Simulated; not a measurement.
Reaction (substitution at a C–C bond): `CC1=NC1C` + H₂S → `CC1N=C1S` + CH₄

Computed with an electronic-structure code on PBE0-D4/def2-TZVP structures; ΔE is electronic, products minus reactants. CCSD(T)/CBS is the MP2 limit (def2-TZVPP, def2-QZVPP) plus CCSD(T) − MP2 in def2-TZVPP, frozen cores. This one scheme is used for every species. DFT in def2-TZVPP. Each species was taken in one conformer, which may not be the lowest.

`CC1=NC1C`:

Cartesian coordinates in Å:
```
C -1.813 -0.773 -0.278
C -0.759 0.087 0.272
N -0.396 0.606 1.351
C 0.461 0.846 0.113
C 1.819 0.212 0.046
H -2.341 -0.249 -1.080
H -1.371 -1.671 -0.718
H -2.522 -1.060 0.499
H 0.399 1.856 -0.291
H 2.167 0.134 -0.988
H 2.553 0.804 0.600
H 1.802 -0.792 0.475
```

H₂S:

```xyz
3

S    -0.424   -0.230   -0.389
H    -0.439    0.749    0.528
H     0.862   -0.518   -0.139
```

`CC1N=C1S`:

Z-matrix (Å, degrees):
```
C
C 1 1.498
H 1 1.093 2 110.5
H 1 1.094 2 111.0 3 119.5
H 1 1.091 2 110.9 3 -120.1
N 2 1.525 1 118.8 3 82.5
C 2 1.441 1 122.9 3 141.3
H 2 1.090 1 115.8 3 -60.0
S 7 1.706 2 148.3 1 76.2
H 9 1.348 7 95.7 2 -177.1
```

CH₄:

Z-matrix (Å, degrees):
```
C
H 1 1.090
H 1 1.090 2 109.5
H 1 1.090 2 109.5 3 -120.0
H 1 1.090 2 109.5 3 120.0
```

CCSD(T)/CBS gives +0.5 kcal/mol.

Another level gave -2.6 kcal/mol. Which?
A. CCSD/def2-TZVPP
B. PBE0-D4/def2-TZVPP
C. PBE-D4/def2-TZVPP
D. ωB97M-V/def2-TZVPP

C. PBE-D4 -2.6, PBE0-D4 -0.8, ωB97M-V 0.5, CCSD/def2-TZVPP 1.6 kcal/mol.

Largest T1 diagnostic among the species: 0.012.

From PBE to PBE0 (25 % exact exchange), in def2-TZVPP and without D4, ΔE moves by +1.8 kcal/mol. In def2-TZVPP, CCSD(T) changes the Hartree–Fock value by −2.8 kcal/mol (the triples alone add −1.1 kcal/mol) and MP2 changes it by −4.3 kcal/mol.

CCSD(T)/CBS has its own doubt, a few kJ/mol and more with outer-core shells, so smaller differences from it don't rank the levels.

Wall-clock times of runs on species here (3 to 12 atoms): B97M-V/def2-TZVPP single point (2 runs), 0.55 to 1 s each on 2 threads; PBE0-D4/def2-TZVP vibrational analysis (2 runs), 1.7 to 2.9 s each on 2 threads; CCSD(T)/def2-QZVPP single point (2 runs), 4.8 to 8 s each on 2 threads; CCSD(T)/def2-TZVPP single point (4 runs), 0.3 s to 2 min each on 2 to 4 threads. They ran on Arm Neoverse V1 or Arm Neoverse V2 (where recorded). Some hosts were shared with other jobs. The program was a development build.
